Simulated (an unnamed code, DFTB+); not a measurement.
## Abstraction of H: C3H9N + C3H5 → C3H8N + C3H6

Species: C3H9N (trimethylamine) `CN(C)C`, singlet; C3H5 (cyclopropyl) `[CH]1CC1`, doublet; C3H8N `[CH2]N(C)C`, doublet; C3H6 (cyclopropane) `C1CC1`, singlet. A radical takes H: the energy is the difference in strength between two C–H bonds in different surroundings.

Shapes, held fixed at every level: PBE0-D4/def2-TZVP. Flexible molecules stand in one conformer, not always the lowest. Programs: unnamed code, DFTB+ 25.1. The zero-point and thermal change to 298 K, harmonic and unscaled (PBE0-D4/def2-TZVP), is +3.2 kJ/mol.

```csv
level,kind,ΔH(298 K) (kJ/mol),less CCSD(T)/def2-SVP,core time (sum over the molecules)
MP2/def2-TZVPP,perturbation theory,-67.1,-5.0,–
DFTB2,semi-empirical,-68.9,-6.8,–
HF/def2-SVP,Hartree–Fock,-53.2,+8.9,–
PBE-D4/def2-TZVPP,GGA,-70.0,-7.9,62 s
B3LYP-D4/def2-TZVPP,global hybrid,-70.6,-8.5,51 s
r2SCAN0-D4/def2-TZVPP,global hybrid,-62.4,-0.3,64 s
wB97X-V/def2-TZVPP,range-separated hybrid,-69.4,-7.3,94 s
CCSD(T)/def2-SVP,coupled cluster or CI,-62.1,0.0,81 s
```

The highest level, CCSD(T)/def2-SVP, gives ΔH(298 K) = -62.1 kJ/mol; the levels span -70.6 to -53.2. The column of differences is taken from that level and isn't an error. No measured value is set beside it here. Open shells run unrestricted. Core time is wall time times threads, on shared x86 and Arm servers, and rough.

Cost: 47 timed runs behind this, on 1 to 4 threads of various AMD EPYC, Arm Neoverse and Intel Xeon processors (where recorded). Some hosts were shared, so the times are rough. The unnamed code was a development build.
